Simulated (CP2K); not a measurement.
**C3H7N (SMILES NC1CC1), step by step**

We compute the vertical excitations (PBE0/TZVP-MOLOPT-PBE0-GTH), then the vertical excitations (PBE0/TZVP-MOLOPT-PBE0-GTH), then the excited states (PBE0/TZVP-MOLOPT-PBE0-GTH), then the vertical excitations (PBE0/TZVP-MOLOPT-PBE0-GTH) of C3H7N. The setting varied is the cutoff. 

The calculation is run with CP2K 2026.2.

4 further runs of the same task are left out: 4 set aside as unsound or not needed.

### Step 1. Starting point

The species is C3H7N (11 atoms), meant as a singlet with charge 0. As SMILES, `NC1CC1`. The shape is that of a GFN2-xTB optimisation. This is one conformer, not always the lowest.

Bond lengths: N1–C2 1.436 Å, C2–C3 1.499 Å, C2–C4 1.499 Å, C3–C4 1.499 Å, N1–H5 1.015 Å, N1–H6 1.015 Å, C2–H7 1.093 Å, C3–H8 1.079 Å, C3–H9 1.078 Å, C4–H10 1.079 Å, C4–H11 1.078 Å. Some angles: N1–C2–C3 117.0°, N1–C2–C4 117.0°, C3–C2–C4 60.0°, C2–C3–C4 60.0°, C2–C4–C3 60.0°, N1–C2–H7 117.1°, C3–C2–H7 116.7°, C4–C2–H7 116.8°, C2–N1–H5 110.9°, C2–N1–H6 110.9°.

### Step 2. The vertical excitations at PBE0/TZVP-MOLOPT-PBE0-GTH (core potential, admm exchange PBEX, admm type ADMM2, dipole form LENGTH) (run 5)

molecule.inp reads:

```
&FORCE_EVAL
  METHOD QS
  &DFT
    BASIS_SET_FILE_NAME BASIS_MOLOPT_UZH
    BASIS_SET_FILE_NAME BASIS_ADMM_UZH
    POTENTIAL_FILE_NAME POTENTIAL_UZH
    &QS
      METHOD GPW
      EPS_DEFAULT 1.0E-10
    &END
    &MGRID
      CUTOFF 350
      REL_CUTOFF 50
      NGRIDS 4
    &END
    &POISSON
      PERIODIC NONE
      POISSON_SOLVER WAVELET
    &END
    &SCF
      SCF_GUESS ATOMIC
      EPS_SCF 1.0E-06
      MAX_SCF 40
      &OT
        MINIMIZER DIIS
        PRECONDITIONER FULL_ALL
      &END
      &OUTER_SCF
        EPS_SCF 1.0E-06
        MAX_SCF 5
      &END
    &END
    &XC
      &XC_FUNCTIONAL
        &HYB_GGA_XC_PBEH
        &END
      &END
      &HF
        FRACTION 0.25
        &SCREENING
          EPS_SCHWARZ 1.0E-09
        &END
        &MEMORY
          MAX_MEMORY 1750
        &END
      &END
    &END
    &AUXILIARY_DENSITY_MATRIX_METHOD
      ADMM_TYPE ADMM2
      EXCH_CORRECTION_FUNC PBEX
    &END
    &PRINT
      &MOMENTS
        PERIODIC F
        REFERENCE COM
        MAX_MOMENT 1
      &END
      &MO_CUBES
        NLUMO 5
        NHOMO -1
        WRITE_CUBE F
      &END
      &HIRSHFELD OFF
      &END
    &END
  &END
  &SUBSYS
    &CELL
      ABC 10.1 10.1 10.1
      PERIODIC NONE
    &END
    &COORD
      N     -1.141910     0.929420    -0.440340
      C      0.164370     0.491040    -0.037410
      C      0.230260    -0.639120     0.944690
      C      0.594800    -0.871080    -0.490550
      H     -1.113400     1.354890    -1.360960
      H     -1.512590     1.611820     0.212620
      H      0.943940     1.253970     0.037690
      H      1.013880    -0.634090     1.686650
      H     -0.708380    -1.041720     1.289710
      H      1.631490    -1.027740    -0.745990
      H     -0.102470    -1.427370    -1.096110
    &END
    &TOPOLOGY
      &CENTER_COORDINATES
      &END
    &END
    &KIND N
      BASIS_SET ORB TZVP-MOLOPT-PBE0-GTH-q5
      BASIS_SET AUX_FIT admm-dzp-q5
      POTENTIAL GTH-PBE0-q5
    &END
    &KIND C
      BASIS_SET ORB TZVP-MOLOPT-PBE0-GTH-q4
      BASIS_SET AUX_FIT admm-dzp-q4
      POTENTIAL GTH-PBE0-q4
    &END
    &KIND H
      BASIS_SET ORB TZVP-MOLOPT-PBE0-GTH-q1
      BASIS_SET AUX_FIT admm-dzp-q1
      POTENTIAL GTH-PBE0-q1
    &END
  &END
  &PROPERTIES
    &TDDFPT
      NSTATES 4
      MAX_ITER 50
      CONVERGENCE [eV] 1.0E-04
      &DIPOLE_MOMENTS
        DIPOLE_FORM LENGTH
      &END
    &END
  &END
&END

&GLOBAL
  PROJECT molecule
  RUN_TYPE ENERGY
  PRINT_LEVEL MEDIUM
&END
```

On the command line:

```console
OMP_NUM_THREADS=2 cp2k.psmp -i molecule.inp -o molecule.out
```

The program printed:

```text
CP2K| version string:                                       CP2K version 2026.2
[...]
 GLOBAL| Method name                                                        CP2K
[...]
 GLOBAL| Run type                                                         ENERGY
[...]
 DFT| Spin restricted Kohn-Sham (RKS) calculation                            RKS
 DFT| Multiplicity                                                             1
[...]
 DFT| Charge                                                                   0
[...]
 FUNCTIONAL| HYB_GGA_XC_PBEH:
[...]
 QS| Method:                                                                 GPW
[...]
 QS| Density cutoff [a.u.]:                                                175.0
[...]
 QS| Relative density cutoff [a.u.]:                                        25.0
[...]
                             - Atoms:                                         11
[...]
                             - Spherical basis functions:                    110
[...]
 Number of electrons:                                                         24
[...]
     1 OT DIIS     0.15E+00    2.8     0.17214263       -27.5780615686 -2.76E+01
[...]
     1 OT DIIS     0.15E+00    3.4     0.00000094       -31.1190507960 -9.04E-11
  *** SCF run converged in     1 steps ***
[...]
  Overlap energy of the core charge distribution:               0.00000249439929
  Self energy of the core charge distribution:                -74.48403319307637
  Core Hamiltonian energy:                                     23.41969249739627
  Hartree energy:                                              30.25032698278218
  Exchange-correlation energy:                                 -8.07015831443343
  Hartree-Fock Exchange energy:                                -2.23488126309886
  Total energy:                                               -31.11905079603092
[...]
                     Mulliken Population Analysis
 #  Atom  Element  Kind  Atomic population                           Net charge
       1     N        1          5.381359                             -0.381359
       2     C        2          3.971029                              0.028971
       3     C        2          4.149054                             -0.149054
       4     C        2          4.149067                             -0.149067
       5     H        3          0.858066                              0.141934
       6     H        3          0.858101                              0.141899
       7     H        3          0.932842                              0.067158
       8     H        3          0.931041                              0.068959
       9     H        3          0.919171                              0.080829
      10     H        3          0.931049                              0.068951
      11     H        3          0.919222                              0.080778
 # Total charge                             24.000000                 -0.000000
[...]
  Dipole moment [Debye]
    X=  0.5692010E+00 Y=  0.1128258E+01 Z= -0.3968927E-01  Total=      1.2643306
[...]
 HOMO - LUMO gap [eV] :    9.187886
[...]
 TDDFPT|                               1       110        12        98       110
[...]
 TDDFPT|      1       7.68501   1.2706E-03  2.3877E-01 -3.9034E-02   1.10208E-02
 TDDFPT|      2       8.91811   1.0418E-01 -6.3673E-02 -4.0733E-01   3.95075E-02
 TDDFPT|      3       9.07772   2.0730E-02 -1.4999E-02 -8.5095E-02   1.75603E-03
 TDDFPT|      4       9.18587   3.0534E-01  3.9542E-01  1.4770E-02   5.62189E-02
[...]
 ENERGY| Total FORCE_EVAL ( QS ) energy [hartree]            -31.119050796030919
[...]
```

It took 1.8 min on 2 threads of Arm Neoverse V1, shared host; peak memory 1.5 GiB.

The roots found:

```
excited state  energy (eV)  strength
            1        7.685    0.0110
            2        8.918    0.0395
            3        9.078    0.0018
            4        9.186    0.0562
```

### Step 3. The excited states at PBE0/TZVP-MOLOPT-PBE0-GTH (core potential, admm exchange PBEX, admm type ADMM2, dipole form LENGTH) (run 6)

qs.inp reads:

```
&GLOBAL
  PROJECT_NAME qs
  RUN_TYPE ENERGY
  PRINT_LEVEL MEDIUM
&END GLOBAL
&FORCE_EVAL
  METHOD Quickstep
  &DFT
    BASIS_SET_FILE_NAME BASIS_MOLOPT_UZH
    BASIS_SET_FILE_NAME BASIS_ADMM_UZH
    POTENTIAL_FILE_NAME POTENTIAL_UZH
    CHARGE 0
    MULTIPLICITY 1
    # Quickstep
    &QS
      METHOD GPW
      EPS_DEFAULT 1.0E-10
    &END QS
    # real-space grids
    &MGRID
      CUTOFF 450
      REL_CUTOFF 50
      NGRIDS 4
    &END MGRID
    &POISSON
      PERIODIC NONE
      POISSON_SOLVER WAVELET
    &END POISSON
    # SCF settings
    &SCF
      SCF_GUESS ATOMIC
      EPS_SCF 1.0E-06
      MAX_SCF 40
      &OT ON
        MINIMIZER DIIS
        PRECONDITIONER FULL_ALL
      &END OT
      &OUTER_SCF
        EPS_SCF 1.0E-06
        MAX_SCF 5
      &END OUTER_SCF
    &END SCF
    # exchange and correlation
    &XC
      &XC_FUNCTIONAL
        &HYB_GGA_XC_PBEH
        &END HYB_GGA_XC_PBEH
      &END XC_FUNCTIONAL
      &HF
        FRACTION 0.25
        &SCREENING
          EPS_SCHWARZ 1.0E-09
          SCREEN_ON_INITIAL_P F
        &END SCREENING
        &INTERACTION_POTENTIAL
          POTENTIAL_TYPE COULOMB
        &END INTERACTION_POTENTIAL
        &MEMORY
          MAX_MEMORY 1750
        &END MEMORY
      &END HF
    &END XC
    &AUXILIARY_DENSITY_MATRIX_METHOD
      ADMM_TYPE ADMM2
      EXCH_CORRECTION_FUNC PBEX
    &END AUXILIARY_DENSITY_MATRIX_METHOD
    # extra output
    &PRINT
      &MOMENTS
        PERIODIC F
        REFERENCE COM
        MAX_MOMENT 1
      &END MOMENTS
      &MO_CUBES
        NLUMO 5
        NHOMO -1
        WRITE_CUBE F
      &END MO_CUBES
      &HIRSHFELD OFF
      &END HIRSHFELD
    &END PRINT
  &END DFT
  # structure
  &SUBSYS
    # box in angstrom
    &CELL
      ABC [angstrom] 10.1 10.1 10.1
      PERIODIC NONE
    &END CELL
    &COORD
      N     -1.141910     0.929420    -0.440340
      C      0.164370     0.491040    -0.037410
      C      0.230260    -0.639120     0.944690
      C      0.594800    -0.871080    -0.490550
      H     -1.113400     1.354890    -1.360960
      H     -1.512590     1.611820     0.212620
      H      0.943940     1.253970     0.037690
      H      1.013880    -0.634090     1.686650
      H     -0.708380    -1.041720     1.289710
      H      1.631490    -1.027740    -0.745990
      H     -0.102470    -1.427370    -1.096110
    &END COORD
    &TOPOLOGY
      &CENTER_COORDINATES
      &END CENTER_COORDINATES
    &END TOPOLOGY
    &KIND N
      BASIS_SET ORB TZVP-MOLOPT-PBE0-GTH-q5
      BASIS_SET AUX_FIT admm-dzp-q5
      POTENTIAL GTH-PBE0-q5
    &END KIND
    &KIND C
      BASIS_SET ORB TZVP-MOLOPT-PBE0-GTH-q4
      BASIS_SET AUX_FIT admm-dzp-q4
      POTENTIAL GTH-PBE0-q4
    &END KIND
    &KIND H
      BASIS_SET ORB TZVP-MOLOPT-PBE0-GTH-q1
      BASIS_SET AUX_FIT admm-dzp-q1
      POTENTIAL GTH-PBE0-q1
    &END KIND
  &END SUBSYS
  &PROPERTIES
    &TDDFPT
      NSTATES 4
      MAX_ITER 50
      CONVERGENCE [eV] 1.0E-04
      &DIPOLE_MOMENTS
        DIPOLE_FORM LENGTH
      &END DIPOLE_MOMENTS
    &END TDDFPT
  &END PROPERTIES
&END FORCE_EVAL
```

On the command line:

```console
OMP_NUM_THREADS=2 cp2k.psmp -i qs.inp > qs.out 2>&1
```

The program printed:

```text
CP2K| version string:                                       CP2K version 2026.2
[...]
 GLOBAL| Method name                                                        CP2K
[...]
 GLOBAL| Run type                                                         ENERGY
[...]
 DFT| Spin restricted Kohn-Sham (RKS) calculation                            RKS
 DFT| Multiplicity                                                             1
[...]
 DFT| Charge                                                                   0
[...]
 FUNCTIONAL| HYB_GGA_XC_PBEH:
[...]
 QS| Method:                                                                 GPW
[...]
 QS| Density cutoff [a.u.]:                                                225.0
[...]
 QS| Relative density cutoff [a.u.]:                                        25.0
[...]
                             - Atoms:                                         11
[...]
                             - Spherical basis functions:                    110
[...]
 Number of electrons:                                                         24
[...]
     1 OT DIIS     0.15E+00    4.6     0.17214363       -27.5780404191 -2.76E+01
[...]
     1 OT DIIS     0.15E+00    6.6     0.00000095       -31.1189933255 -9.06E-11
  *** SCF run converged in     1 steps ***
[...]
  Overlap energy of the core charge distribution:               0.00000249439929
  Self energy of the core charge distribution:                -74.48403319307637
  Core Hamiltonian energy:                                     23.41950121863454
  Hartree energy:                                              30.25050080501931
  Exchange-correlation energy:                                 -8.07008197784383
  Hartree-Fock Exchange energy:                                -2.23488267266976
  Total energy:                                               -31.11899332553681
[...]
                     Mulliken Population Analysis
 #  Atom  Element  Kind  Atomic population                           Net charge
       1     N        1          5.381438                             -0.381438
       2     C        2          3.970970                              0.029030
       3     C        2          4.149038                             -0.149038
       4     C        2          4.149063                             -0.149063
       5     H        3          0.858052                              0.141948
       6     H        3          0.858103                              0.141897
       7     H        3          0.932838                              0.067162
       8     H        3          0.931050                              0.068950
       9     H        3          0.919182                              0.080818
      10     H        3          0.931046                              0.068954
      11     H        3          0.919218                              0.080782
 # Total charge                             24.000000                 -0.000000
[...]
  Dipole moment [Debye]
    X=  0.5692550E+00 Y=  0.1128072E+01 Z= -0.3974646E-01  Total=      1.2641906
[...]
 HOMO - LUMO gap [eV] :    9.185374
[...]
 TDDFPT|                               1       110        12        98       110
[...]
 TDDFPT|      1       7.68509   1.2047E-03  2.3886E-01 -3.9088E-02   1.10302E-02
 TDDFPT|      2       8.91804   1.0428E-01 -6.3634E-02 -4.0746E-01   3.95340E-02
 TDDFPT|      3       9.07783   2.0752E-02 -1.4978E-02 -8.5076E-02   1.75542E-03
 TDDFPT|      4       9.18598   3.0530E-01  3.9546E-01  1.4894E-02   5.62227E-02
[...]
 ENERGY| Total FORCE_EVAL ( QS ) energy [hartree]            -31.118993325536813
[...]
```

Run time: 3.5 min. Hardware: 2 threads of Arm Neoverse V1, shared host; peak memory 1.9 GiB.

The roots found:

```
excited state  energy (eV)  strength
            1        7.685    0.0110
            2        8.918    0.0395
            3        9.078    0.0018
            4        9.186    0.0562
```

Run 7 isn't shown in full; the table further down has it.

[end of part 1 of 2]
